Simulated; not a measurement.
## What a proton shuttle does

CH₂OS ([O][CH][SH]) → CH₂OS ([OH][CH][S]) (links in brackets), a 1,3-hydrogen shift, has a barrier of 31.61 kcal/mol above its start structure and a step energy of 0.64 kcal/mol. One HF is now added to the ring of the saddle, taking the hydrogen and handing on one of its own. Gas-phase electronic energies, without zero-point energy, by CCSD(T) at an estimated basis limit (MP2 extrapolated from triple and quadruple zeta, plus CCSD(T) − MP2 in triple zeta); the program, def2-TZVPP and QZVPP, frozen cores, on PBE0-D4/def2-TZVP structures. Extrapolation: Hartree–Fock as exp(−7.88 √X), correlation as X^−2.97. Each barrier counts from its own start structure, which holds all the molecules, is reached by relaxing down from the saddle and may not be the deepest complex; no counterpoise correction.

Task: What are the barrier and the step energy with the shuttle? (To be estimated.)

Result: Computed: Barrier 13.22 kcal/mol, 18.38 kcal/mol lower than without; step energy 0.65 kcal/mol, both from the start structure. Counted from all the molecules apart, the saddle lies at 3.78 kcal/mol with the shuttle and at 31.61 kcal/mol without; the shuttle binds to the reactant by 9.44 kcal/mol. At the saddle the angle at each passing proton is S–H···O 109° without the shuttle, against S–H···F 152° and F–H···O 162° with it. Bringing in the extra molecule costs entropy, which these electronic energies leave out.

T1 diagnostic: at most 0.022.

For scale, one of the runs: CCSD(T)/def2-TZVPP, 177 basis functions, launched by `dft run in.yaml --threads 2 --pin off --events-out ev --progress --plain --max-ram 4352MiB`. Hardware: 2 CPU threads of an Arm Neoverse V2, shared host. Wall time 41 s; peak host memory 1.7 GiB.
